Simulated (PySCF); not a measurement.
# HP···HO-···C2H3: magnetic exchange, part 2 of 2

PySCF 2.14.0. Atoms count from 0. The steps go on from the part before.

## 5. Magnetic exchange: CASSCF and SC-NEVPT2/def2-SVP (7,7)

Job settings and geometry (Å):

```
{"job": {"kind": "cas", "basis": "def2-SVP", "active": "natural", "max": 7, "thr": 0.008, "zfs": false}, "charge": -1, "high_spin_multiplicity": 4, "spin_sites": [[[0, 1], 2], [[2, 3, 4, 5, 6], 1]]}
P      0.110600    -0.476100    -2.710800
H     -1.288300    -0.476100    -2.710800
C      0.110600    -0.476100     1.289700
C      0.433300     0.770600     1.289700
H     -0.764700    -1.082900     1.289800
H     -0.286900     1.594400     1.289800
H      1.464100     1.098600     1.289800
O      0.600000    -0.476100    -0.513700
H     -0.378800    -0.476100    -0.513700
```

Level: CASSCF and SC-NEVPT2/def2-SVP spin states, gas phase.

Log:

```text
start orbitals: natural orbitals of the high-spin HF determinant (converged)
active space: 7 electrons in 7 orbitals, 17 closed; orbitals optimised for multiplicities 4 2
macro   0  E = -493.7467618025  dE =  0.000e+00  |g| = 1.535e-01
macro   1  E = -493.7555817757  dE = -8.820e-03  |g| = 7.466e-02
macro   2  E = -493.7602947009  dE = -4.713e-03  |g| = 8.229e-02
macro   3  E = -493.7635516518  dE = -3.257e-03  |g| = 5.893e-02
macro   4  E = -493.7594478767  step rejected
macro   5  E = -493.7671990249  dE = -3.647e-03  |g| = 4.779e-02
macro   6  E = -493.7686755496  dE = -1.477e-03  |g| = 7.055e-02
macro   7  E = -493.7697684753  dE = -1.093e-03  |g| = 4.408e-02
macro   8  E = -493.7703753294  dE = -6.069e-04  |g| = 1.940e-02
macro   9  E = -493.7707431451  dE = -3.678e-04  |g| = 1.835e-02
macro  10  E = -493.7709445977  dE = -2.015e-04  |g| = 1.508e-02
macro  11  E = -493.7710315690  dE = -8.697e-05  |g| = 1.284e-02
macro  12  E = -493.7710909985  dE = -5.943e-05  |g| = 1.502e-02
macro  13  E = -493.7711248690  dE = -3.387e-05  |g| = 1.035e-02
macro  14  E = -493.7711432006  dE = -1.833e-05  |g| = 6.837e-03
macro  15  E = -493.7711508289  dE = -7.628e-06  |g| = 5.556e-03
macro  16  E = -493.7711555529  dE = -4.724e-06  |g| = 1.709e-03
macro  17  E = -493.7711570820  dE = -1.529e-06  |g| = 8.146e-04
macro  18  E = -493.7711579616  dE = -8.795e-07  |g| = 1.124e-03
macro  19  E = -493.7711587528  dE = -7.912e-07  |g| = 1.052e-03
macro  20  E = -493.7711590821  dE = -3.293e-07  |g| = 5.471e-04
macro  21  E = -493.7711591863  dE = -1.043e-07  |g| = 1.656e-04
macro  22  E = -493.7711592147  dE = -2.839e-08  |g| = 1.347e-04
CASSCF converged, mean energy = -493.7711592147
2S+1 = 4  root 0  E(CAS) = -493.75018668  E(NEVPT2) = -494.28797010  occupations 1.978 1.921 1.006 1.004 1.000 0.080 0.012
2S+1 = 2  root 0  E(CAS) = -493.79213175  E(NEVPT2) = -494.32483152  occupations 1.975 1.932 1.892 1.002 0.113 0.082 0.004
```

It took 2.5 s on 1 thread of Arm Neoverse V2, shared host.

In the low-spin state two of the magnetic electrons pair up in one orbital, so J is a formal number.

In short:

| quantity | value |
| --- | --- |
| low less high spin (NEVPT2) | -23.1 kcal/mol |

## 6. Magnetic exchange: TPSSh/def2-SVP, X2C

Settings changed since step 5:

```diff
@@ -1,2 +1,2 @@
-{"job": {"kind": "cas", "basis": "def2-SVP", "active": "natural", "max": 7, "thr": 0.008, "zfs": false}, "charge": -1, "high_spin_multiplicity": 4, "spin_sites": [[[0, 1], 2], [[2, 3, 4, 5, 6], 1]]}
+{"job": {"kind": "bs", "xc": "TPSSh", "grid": 2, "basis": "def2-SVP", "rks": false, "x2c": true}, "charge": -1, "high_spin_multiplicity": 4, "spin_sites": [[[0, 1], 2], [[2, 3, 4, 5, 6], 1]]}
 P      0.110600    -0.476100    -2.710800
```

Method: TPSSh/def2-SVP high-spin and broken-symmetry single points, scalar X2C, gas phase.

Log:

```text
high-spin state, multiplicity 4
coarse grid: 34312 points
cycle   1  E = -495.9117810805  dE =  2.841e-01  |g| = 6.851e-01  |ddm| = 2.187e+00
cycle   2  E = -492.9543707768  dE =  2.957e+00  |g| = 2.099e+00  |ddm| = 6.274e+00
cycle   3  E = -496.0738718097  dE = -3.120e+00  |g| = 3.087e-01  |ddm| = 6.090e+00
cycle   4  E = -496.1179588727  dE = -4.409e-02  |g| = 1.863e-01  |ddm| = 6.513e-01
cycle   5  E = -496.1320001392  dE = -1.404e-02  |g| = 9.138e-02  |ddm| = 3.038e-01
cycle   6  E = -496.1370662670  dE = -5.066e-03  |g| = 2.094e-02  |ddm| = 1.321e-01
cycle   7  E = -496.1373124048  dE = -2.461e-04  |g| = 9.505e-03  |ddm| = 3.097e-02
cycle   8  E = -496.1373480011  dE = -3.560e-05  |g| = 5.479e-03  |ddm| = 1.821e-02
cycle   9  E = -496.1373710600  dE = -2.306e-05  |g| = 1.788e-03  |ddm| = 1.255e-02
cycle  10  E = -496.1373741158  dE = -3.056e-06  |g| = 3.436e-04  |ddm| = 3.830e-03
final grid: 72416 points
cycle  11  E = -496.1373634991  dE = -2.082e-07  |g| = 3.825e-04  |ddm| = 1.497e-03
cycle  12  E = -496.1373631934  dE =  3.057e-07  |g| = 9.852e-04  |ddm| = 1.421e-03
cycle  13  E = -496.1373636477  dE = -4.543e-07  |g| = 1.203e-04  |ddm| = 1.010e-03
cycle  14  E = -496.1373636693  dE = -2.159e-08  |g| = 7.862e-05  |ddm| = 3.087e-04
cycle  15  E = -496.1373636855  dE = -1.621e-08  |g| = 7.359e-05  |ddm| = 4.127e-04
cycle  16  E = -496.1373636902  dE = -4.743e-09  |g| = 9.758e-06  |ddm| = 1.914e-04
converged SCF energy = -496.1373636902

broken-symmetry state, M_S = 0.5, start: spins of the second site flipped
final grid: 72416 points
cycle   1  E = -496.1540455617  dE = -2.886e-02  |g| = 1.289e-01  |ddm| = 7.926e-01
cycle   2  E = -496.1010170826  dE =  5.303e-02  |g| = 3.468e-01  |ddm| = 5.170e-01
cycle   3  E = -496.1632134213  dE = -6.220e-02  |g| = 3.217e-02  |ddm| = 4.311e-01
cycle   4  E = -496.1636820722  dE = -4.687e-04  |g| = 2.337e-02  |ddm| = 5.396e-02
cycle   5  E = -496.1641507058  dE = -4.686e-04  |g| = 1.088e-02  |ddm| = 5.358e-02
cycle   6  E = -496.1642482408  dE = -9.753e-05  |g| = 9.837e-03  |ddm| = 3.911e-02
cycle   7  E = -496.1644124670  dE = -1.642e-04  |g| = 2.856e-03  |ddm| = 4.753e-02
cycle   8  E = -496.1644659280  dE = -5.346e-05  |g| = 1.239e-03  |ddm| = 3.793e-02
cycle   9  E = -496.1644865823  dE = -2.065e-05  |g| = 8.219e-04  |ddm| = 2.479e-02
cycle  10  E = -496.1644993236  dE = -1.274e-05  |g| = 5.269e-04  |ddm| = 2.449e-02
cycle  11  E = -496.1645058501  dE = -6.526e-06  |g| = 4.102e-04  |ddm| = 2.329e-02
cycle  12  E = -496.1645073671  dE = -1.517e-06  |g| = 1.616e-04  |ddm| = 1.301e-02
cycle  13  E = -496.1645075391  dE = -1.720e-07  |g| = 1.539e-04  |ddm| = 3.875e-03
cycle  14  E = -496.1645075817  dE = -4.261e-08  |g| = 5.709e-05  |ddm| = 2.340e-03
cycle  15  E = -496.1645075794  dE =  2.387e-09  |g| = 6.818e-05  |ddm| = 2.686e-04
converged SCF energy = -496.1645075794

<S^2> high spin = 3.7639, broken symmetry = 0.9427
E(HS) - E(BS) = 5957.40 cm-1
J_noodleman = -2978.70 cm-1
J_unprojected = -1985.80 cm-1
J_yamaguchi = -2111.68 cm-1
```

It took 17 s on 1 thread of Arm Neoverse V2, shared host.

J and the spin gap of this run are not to be taken as properties: the broken-symmetry state has ⟨S²⟩ 0.94 where antiparallel sites give about 1.8, so the electrons meant to stay apart are largely paired.

## 7. Magnetic exchange (C₂H₅OP+ (quartet)): TPSSh/def2-SVP, other SCF options

Settings changed since step 6:

```diff
@@ -1,2 +1,2 @@
-{"job": {"kind": "bs", "xc": "TPSSh", "grid": 2, "basis": "def2-SVP", "rks": false, "x2c": true}, "charge": -1, "high_spin_multiplicity": 4, "spin_sites": [[[0, 1], 2], [[2, 3, 4, 5, 6], 1]]}
+{"job": {"kind": "bs", "xc": "TPSSh", "grid": 2, "basis": "def2-SVP", "rks": false, "scf": {"max_cycle": 91}}, "charge": 1, "high_spin_multiplicity": 4, "spin_sites": [[[0, 1], 2], [[2, 3, 4, 5, 6], 1]]}
 P      0.110600    -0.476100    -2.710800
```

Level: TPSSh/def2-SVP high-spin and broken-symmetry single points, gas phase.

Log:

```text
high-spin state, multiplicity 4
final grid: 72416 points
cycle   1  E = -494.9461555036  dE =  4.371e-01  |g| = 4.286e-01  |ddm| = 2.089e+00
cycle   2  E = -494.1677379149  dE =  7.784e-01  |g| = 1.297e+00  |ddm| = 1.369e+00
cycle   3  E = -495.0222607781  dE = -8.545e-01  |g| = 1.435e-01  |ddm| = 1.111e+00
cycle   4  E = -495.0292902245  dE = -7.029e-03  |g| = 8.671e-02  |ddm| = 2.413e-01
cycle   5  E = -495.0332542733  dE = -3.964e-03  |g| = 4.357e-02  |ddm| = 1.735e-01
cycle   6  E = -495.0347104924  dE = -1.456e-03  |g| = 1.136e-02  |ddm| = 7.505e-02
cycle   7  E = -495.0347898364  dE = -7.934e-05  |g| = 5.099e-03  |ddm| = 1.921e-02
cycle   8  E = -495.0348151141  dE = -2.528e-05  |g| = 1.278e-03  |ddm| = 9.546e-03
cycle   9  E = -495.0348177127  dE = -2.599e-06  |g| = 4.966e-04  |ddm| = 3.455e-03
cycle  10  E = -495.0348181228  dE = -4.101e-07  |g| = 2.301e-04  |ddm| = 1.534e-03
cycle  11  E = -495.0348181910  dE = -6.821e-08  |g| = 9.556e-05  |ddm| = 6.154e-04
cycle  12  E = -495.0348181965  dE = -5.424e-09  |g| = 6.313e-05  |ddm| = 1.981e-04
converged SCF energy = -495.0348181965

broken-symmetry state, M_S = 0.5, start: spins of the second site flipped
final grid: 72416 points
cycle   1  E = -495.0378513283  dE = -2.062e-02  |g| = 6.088e-02  |ddm| = 4.295e-01
cycle   2  E = -495.0313443196  dE =  6.507e-03  |g| = 1.316e-01  |ddm| = 1.918e-01
cycle   3  E = -495.0401605940  dE = -8.816e-03  |g| = 3.033e-02  |ddm| = 1.479e-01
cycle   4  E = -495.0405265889  dE = -3.660e-04  |g| = 1.313e-02  |ddm| = 3.270e-02
cycle   5  E = -495.0406507907  dE = -1.242e-04  |g| = 3.152e-03  |ddm| = 1.822e-02
cycle   6  E = -495.0406633178  dE = -1.253e-05  |g| = 1.584e-03  |ddm| = 1.001e-02
cycle   7  E = -495.0406650641  dE = -1.746e-06  |g| = 1.210e-03  |ddm| = 4.563e-03
cycle   8  E = -495.0406664704  dE = -1.406e-06  |g| = 2.299e-04  |ddm| = 2.274e-03
cycle   9  E = -495.0406665747  dE = -1.043e-07  |g| = 1.069e-04  |ddm| = 9.099e-04
cycle  10  E = -495.0406665986  dE = -2.387e-08  |g| = 3.448e-05  |ddm| = 4.650e-04
cycle  11  E = -495.0406666010  dE = -2.362e-09  |g| = 2.425e-05  |ddm| = 1.530e-04
converged SCF energy = -495.0406666010

<S^2> high spin = 3.7729, broken symmetry = 1.4431
E(HS) - E(BS) = 1283.58 cm-1
J_noodleman = -641.79 cm-1
J_unprojected = -427.86 cm-1
J_yamaguchi = -550.94 cm-1
```

It took 16 s on 1 thread of Arm Neoverse V2, shared host.

What is wrong: the input is at fault (wrong charge), so its values are no properties of the molecule.

## 8. The levels compared

J for H = −2J S1·S2; the gap is low spin less high spin (projected; unprojected where the broken-symmetry state collapsed; or NEVPT2):

| step | level | geometry | J (cm⁻¹) | gap (kcal/mol) | time |
| --- | --- | --- | --- | --- | --- |
| 2 | CASSCF and SC-NEVPT2/def2-SVP (3,3) | one | – | -22.0 | 1.9 s |
| 3 | HF/def2-SVP | one | -671 | -6.0 | 0.9 s |
| 5 | CASSCF and SC-NEVPT2/def2-SVP (7,7) | one | – | -23.1 | 2.5 s |

CASSCF times leave out a start SCF that an earlier step had already made.

## 9. What came out

What follows sums up all 2 parts.

| quantity | value |
| --- | --- |
| low less high spin (NEVPT2) (step 2, CASSCF and SC-NEVPT2/def2-SVP (3,3)) | -22.0 kcal/mol |
| runs | 0 failed, 1 ended on unsound input |

What this shows: Step 4 is set aside for J and the spin gap: the broken-symmetry state has ⟨S²⟩ 0.95 where antiparallel sites give about 1.8, so the electrons meant to stay apart are largely paired. Step 6 is set aside for J and the spin gap: the broken-symmetry state has ⟨S²⟩ 0.94 where antiparallel sites give about 1.8, so the electrons meant to stay apart are largely paired. At the multireference level the electrons pair up, so the J of the broken-symmetry determinants there is a formal number. In steps 2, 5 y0 is under 0.15: in the low-spin state the magnetic electrons pair up in one orbital, so J is a formal number and only the gap is given.
